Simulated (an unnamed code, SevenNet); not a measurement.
**Wurtzite CdSe: equilibrium volume per atom by level of theory**

No measured value is used here.

```json
[
 {"level (code)": "SevenNet-l3i5", "value (Å³/atom)": "29.97"},
 {"level (code)": "LDA (unnamed code)", "value (Å³/atom)": "27.11"},
 {"level (code)": "BLYP (unnamed code)", "value (Å³/atom)": "?"},
 {"level (code)": "PBE (unnamed code)", "value (Å³/atom)": "29.76"},
 {"level (code)": "PBEsol (unnamed code)", "value (Å³/atom)": "?"},
 {"level (code)": "PBE-D4 (unnamed code)", "value (Å³/atom)": "?"},
 {"level (code)": "PBEsol-D3(BJ) (unnamed code)", "value (Å³/atom)": "27.25"},
 {"level (code)": "rVV10 (unnamed code)", "value (Å³/atom)": "29.91"},
 {"level (code)": "r²SCAN+rVV10 (unnamed code)", "value (Å³/atom)": "28.41"},
 {"level (code)": "HSE06 (unnamed code)", "value (Å³/atom)": "29.01"}
]
```

### Question
What belongs in the gaps?

### Answer

- BLYP (unnamed code), value (Å³/atom): 31.56
- PBEsol (unnamed code), value (Å³/atom): 28.13
- PBE-D4 (unnamed code), value (Å³/atom): 28.58

BLYP gives the largest volume of the levels listed; its relaxed cell is still wurtzite. Cutoffs and k meshes differ between the levels. The unnamed code's density-functional and Hartree–Fock values are scalar-relativistic unless marked +SOC, with PAW data made under PBE.

Machine-learned potentials (SevenNet-l3i5) are trained on DFT data: a solid inside that data is no test of them.
